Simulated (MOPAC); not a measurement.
# C3H3NO (SMILES N#CCC=O): PM6-ORG (COSMO ε = 5, solvent radius 0.5 angstrom)

Aim: the energy difference between two shapes of C3H3NO at PM6-ORG (COSMO ε = 5, solvent radius 0.5 angstrom), from 2 runs. 

Program for the calculation: MOPAC 23.2.5.

6 further runs of the same task are left out: 3 that didn't finish, 3 set aside as unsound or not needed.

## (1) Starting point

C3H3NO: 8 atoms, total charge 0, spin state singlet. SMILES: `N#CCC=O`. The coordinates come from a GFN2-xTB relaxation. This is one conformer, not always the lowest.

Bond lengths: N1–C2 1.142 Å, C2–C3 1.441 Å, C3–C4 1.516 Å, C4–O5 1.193 Å, C3–H6 1.093 Å, C3–H7 1.095 Å, C4–H8 1.105 Å. Angles: N1–C2–C3 179.3°, C2–C3–C4 110.7°, C3–C4–O5 124.2°, C2–C3–H6 110.0°, C2–C3–H7 108.4°, C4–C3–H6 110.2°, C4–C3–H7 108.1°, C3–C4–H8 113.5°, O5–C4–H8 122.3°, H6–C3–H7 109.4°.

## (2) The charge distribution at PM6-ORG (COSMO ε = 5, solvent radius 0.5 angstrom)

calc.mop

```
PRTINT EPS=5 NOMM 1SCF RELSCF=0.0001 RSOLV=0.5 PI SINGLET LOCALIZE PM6-ORG AUX(PRECISION=6) T=10M THREADS=1
job C3H3NO

N     -1.853790    -0.714110     1.474440
C     -0.863420    -0.386260     1.010230
C      0.380860     0.019960     0.408090
C      0.213460     0.221150    -1.085490
O      0.935000    -0.249800    -1.910690
H      1.152440    -0.729520     0.603720
H      0.682340     0.976000     0.849040
H     -0.646900     0.862590    -1.349340
```

Command:

```bash
$ mopac calc.mop
```

calc.out:

```text
MOPAC v23.2.5
PM6-ORG CALCULATION RESULTS
[...]
           Empirical Formula: C3 H3 N O  =     8 atoms
      MOLECULAR POINT GROUP   :   C1
[...]
     SCF FIELD WAS ACHIEVED
[...]
          FINAL HEAT OF FORMATION =         -9.37778 KCAL/MOL =     -39.23664 KJ/MOL
          VAN DER WAALS AREA      =        107.48 SQUARE ANGSTROMS
          DIELECTRIC ENERGY       =         -0.31487 EV
          COSMO AREA              =        107.48 SQUARE ANGSTROMS
          COSMO VOLUME            =         87.82 CUBIC ANGSTROMS
          IONIZATION POTENTIAL    =         11.255499 EV
          HOMO LUMO ENERGIES (EV) =        -11.255  0.305
          NO. OF FILLED LEVELS    =         13
          MOLECULAR WEIGHT        =         69.0628         POINT GROUP:  C1
[...]
                             CARTESIAN COORDINATES
   1    N       -1.853790000    -0.714110000     1.474440000
   2    C       -0.863420000    -0.386260000     1.010230000
   3    C        0.380860000     0.019960000     0.408090000
   4    C        0.213460000     0.221150000    -1.085490000
   5    O        0.935000000    -0.249800000    -1.910690000
   6    H        1.152440000    -0.729520000     0.603720000
   7    H        0.682340000     0.976000000     0.849040000
   8    H       -0.646900000     0.862590000    -1.349340000
[...]
              NET ATOMIC CHARGES AND DIPOLE CONTRIBUTIONS
  ATOM NO.   TYPE          CHARGE      No. of ELECS.   s-Pop       p-Pop
    1          N          -0.217615        5.2176     1.87410     3.34351
    2          C           0.102962        3.8970     1.07416     2.82288
    3          C          -0.209956        4.2100     1.00713     3.20283
    4          C           0.603268        3.3967     1.04762     2.34911
    5          O          -0.568595        6.5686     1.91268     4.65592
    6          H           0.122872        0.8771     0.87713
    7          H           0.127050        0.8729     0.87295
    8          H           0.040014        0.9600     0.95999
 DIPOLE           X         Y         Z       TOTAL
 POINT-CHG.     0.164     2.189     1.235     2.519
 HYBRID         0.590     0.004    -0.090     0.597
 SUM            0.754     2.193     1.145     2.586
[...]
 * JOB ENDED NORMALLY *
[...]
```

It took 0.04 s on 1 thread of Arm Neoverse N1, shared host.

Atomic charges (e):

```
atom  program's own
  N1         -0.218
  C2         +0.103
  C3         -0.210
  C4         +0.603
  O5         -0.569
  H6         +0.123
  H7         +0.127
  H8         +0.040
```

## (3) The distorted shape

c3h3no.mop

```
PM6-ORG 1SCF RSOLV=0.5 CHARGE=0 EPS=5 RELSCF=0.0001 NOMM PI LOCALIZE PRTINT THREADS=1 AUX(PRECISION=6)
C3H3NO
N#CCC=O
N     -1.816810    -0.785101     1.540727
C     -0.969335    -0.313710     0.953236
C      0.447293    -0.055740     0.601343
C      0.178043     0.362052    -1.059510
O      0.985893    -0.313670    -2.022121
H      1.254346    -0.785833     0.697241
H      0.653616     1.056758     0.886874
H     -0.529060     0.914118    -1.484626
```

Command:

```bash
$ mopac c3h3no.mop
```

c3h3no.out:

```text
MOPAC v23.2.5
PM6-ORG CALCULATION RESULTS
[...]
           Empirical Formula: C3 H3 N O  =     8 atoms
      MOLECULAR POINT GROUP   :   C1
[...]
     SCF FIELD WAS ACHIEVED
[...]
          FINAL HEAT OF FORMATION =         56.04737 KCAL/MOL =     234.50218 KJ/MOL
          VAN DER WAALS AREA      =        111.90 SQUARE ANGSTROMS
          DIELECTRIC ENERGY       =         -0.48559 EV
          COSMO AREA              =        111.90 SQUARE ANGSTROMS
          COSMO VOLUME            =         92.34 CUBIC ANGSTROMS
          IONIZATION POTENTIAL    =         10.941038 EV
          HOMO LUMO ENERGIES (EV) =        -10.941 -0.590
          NO. OF FILLED LEVELS    =         13
          MOLECULAR WEIGHT        =         69.0628         POINT GROUP:  C1
[...]
                             CARTESIAN COORDINATES
   1    N       -1.816810000    -0.785101000     1.540727000
   2    C       -0.969335000    -0.313710000     0.953236000
   3    C        0.447293000    -0.055740000     0.601343000
   4    C        0.178043000     0.362052000    -1.059510000
   5    O        0.985893000    -0.313670000    -2.022121000
   6    H        1.254346000    -0.785833000     0.697241000
   7    H        0.653616000     1.056758000     0.886874000
   8    H       -0.529060000     0.914118000    -1.484626000
[...]
              NET ATOMIC CHARGES AND DIPOLE CONTRIBUTIONS
  ATOM NO.   TYPE          CHARGE      No. of ELECS.   s-Pop       p-Pop
    1          N          -0.177854        5.1779     1.86878     3.30908
    2          C           0.051939        3.9481     1.09967     2.84839
    3          C          -0.054826        4.0548     1.04216     3.01267
    4          C           0.560181        3.4398     1.16546     2.27436
    5          O          -0.666692        6.6667     1.96826     4.69843
    6          H           0.127783        0.8722     0.87222
    7          H           0.114884        0.8851     0.88512
    8          H           0.044584        0.9554     0.95542
 DIPOLE           X         Y         Z       TOTAL
 POINT-CHG.    -0.468     2.882     2.987     4.177
 HYBRID         0.325     0.183    -0.474     0.603
 SUM           -0.144     3.065     2.514     3.966
[...]
 * JOB ENDED NORMALLY *
[...]
```

Run time: 0.04 s. Hardware: 1 thread of Arm Neoverse N1, shared host.

Atomic charges (e):

```
atom  program's own
  N1         -0.178
  C2         +0.052
  C3         -0.055
  C4         +0.560
  O5         -0.667
  H6         +0.128
  H7         +0.115
  H8         +0.045
```

## (4) What came out

At PM6-ORG (COSMO ε = 5, solvent radius 0.5 angstrom):

| quantity | value |
| --- | --- |
| first shape: dipole moment | 2.59 D |
| first shape: HOMO energy | -11.26 eV |
| first shape: LUMO energy | 0.30 eV |
| first shape: HOMO–LUMO gap | 11.56 eV |
| first shape: heat of formation | -9.4 kcal/mol |
| distorted shape: dipole moment | 3.97 D |
| distorted shape: HOMO energy | -10.94 eV |
| distorted shape: LUMO energy | -0.59 eV |
| distorted shape: HOMO–LUMO gap | 10.35 eV |
| distorted shape: heat of formation | 56.0 kcal/mol |
| energy change with the atoms displaced | 2.837 eV |

In words: With the atoms displaced the energy rises by 2.84 eV (65 kcal/mol). The first shape isn't relaxed at this level, so the change isn't measured from a minimum.
